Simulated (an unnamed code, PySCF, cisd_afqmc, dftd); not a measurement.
System: F₂, charge 0, singlet. F2 (molecular fluorine, SMILES FF).
B3LYP-D3(BJ)/def2-TZVP minimum from the unnamed code:
```
F
F 1 1.3965
```
Charge 0, spin multiplicity 1.

Wanted: enthalpy of formation at 298 K (by atomisation, with ideal-gas terms from PySCF's Hessian at B3LYP-D3(BJ)/def2-TZVP and the atoms' measured values of the G2/97 table; no spin-orbit terms), in kJ/mol. UHF or UKS for unpaired electrons; spin-orbit terms are left out. Correlated methods leave the cores frozen. Rows without X2C or -DK are non-relativistic. The Monte Carlo rows (phaseless AFQMC, CISD trial, step 0.005/hartree) carry one-sigma bars that omit the constraint's bias. Outlying blocks are dropped, and bars are widened where a walk drifts. Over all cases where full CI ran beside it in this data, AFQMC minus full CI had a median of +0.1 mEh and passed +0.4 mEh in a tenth of the cases. CBS(X,Y): correlation extrapolated as X^-3, Hartree-Fock from the larger set (Q,5: extrapolated as (X+1)exp(-9√X)). A bracket is a step between two methods taken in the basis named. Functionals run without relativity, which enters their misses. Double hybrids freeze cores in their MP2 part. '+ core + X2C': CCSD(T) terms for core correlation (cc-pwCVTZ) and scalar relativity (cc-pVTZ-DK). The restricted determinant of F2 (FF, singlet) is unstable towards broken spin symmetry in at least one set run.

Reference: 0.0 kcal/mol, 0.0 kJ/mol, by definition, since F₂ gas is fluorine's standard state; the errors below therefore reflect the computed atomisation energy, and a positive one means too weak a bond (Active Thermochemical Tables 1.112 (ions: stationary electron), as tabulated in the package chemicals); atomic spin-orbit terms, which the calculations lack, would raise the computed values.

| level | program | enthalpy of formation at 298 K (kJ/mol) | error against that value |
|---|---|---|---|
| r2SCAN-D3(BJ)/def2-TZVPD | unnamed code + dftd3 | -1.0 | -1.0 |
| B3LYP/def2-TZVPD | unnamed code | 7.1 | 7.1 |
| wB97X-V/def2-TZVPD | unnamed code | 4.7 | 4.7 |
| B2GP-PLYP/def2-TZVPD | unnamed code | 25.5 | 25.5 |
| CCSDT(Q)/cc-pVDZ | unnamed code | 47.7 | 47.7 |
| AFQMC/CISD/cc-pVDZ | cisd_afqmc | 49.1 ± 1.4 | 49.1 |
| AFQMC/CISD/cc-pVTZ | cisd_afqmc | 14.5 ± 0.6 | 14.5 |
| AFQMC/CISD/cc-pVQZ | cisd_afqmc | 6.3 ± 1.1 | 6.3 |
| CCSD(T)/CBS(cc-pVQZ,cc-pV5Z) + [AFQMC/CISD - CCSD(T)]/cc-pVQZ + core + X2C | unnamed code + cisd_afqmc | -1.4 ± 1.1 | -1.4 |
| CCSD(T)/CBS(cc-pVQZ,cc-pV5Z) + [CCSDT(Q) - CCSD(T)]/cc-pVQZ + [CCSDTQ - CCSDT(Q)]/cc-pVDZ + core + X2C | unnamed code | -2.0 | -2.0 |
